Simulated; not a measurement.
System: B, charge 0, doublet.

Total energies in hartree. UHF or UKS for unpaired electrons; spin-orbit terms are left out. Correlated methods leave the cores frozen. No relativity. Full CI freezes restricted core orbitals, also for open shells.

```tsv
species	HF/aug-cc-pVTZ	CCSD(T)/aug-cc-pVTZ	HF/aug-cc-pVQZ	CCSD(T)/aug-cc-pVQZ	FCI/aug-cc-pVQZ
1: B (doublet)	-24.53217	-24.59845	-24.53298	-24.60095	-24.60133
2: B- (triplet)	-24.52095	-24.60688	-24.52178	-24.60988	-24.61097
```

### Question
Work out the electron affinity (B- (triplet) against B (doublet)) in eV: take Hartree-Fock from aug-cc-pVQZ, extrapolate the CCSD(T) correlation energy as X^-3 (X = 3, 4), and add FCI - CCSD(T) in aug-cc-pVQZ. 1 hartree = 27.211 eV.

### Answer

Species 1: correlation (64·(-0.06797) - 27·(-0.06628))/37 = -0.06920; step -0.00038; E1 = -24.53298 + (-0.06920) + (-0.00038) = -24.60256
Species 2: correlation (64·(-0.08810) - 27·(-0.08593))/37 = -0.08968; step -0.00109; E2 = -24.52178 + (-0.08968) + (-0.00109) = -24.61255
+1·E1 -1·E2 = 0.00999 hartree = 0.27 eV. Measured: 0.28 eV (pymatgen's periodic table). The composite differs from it by -0.01 eV; core, relativistic and spin-orbit terms are not in it.
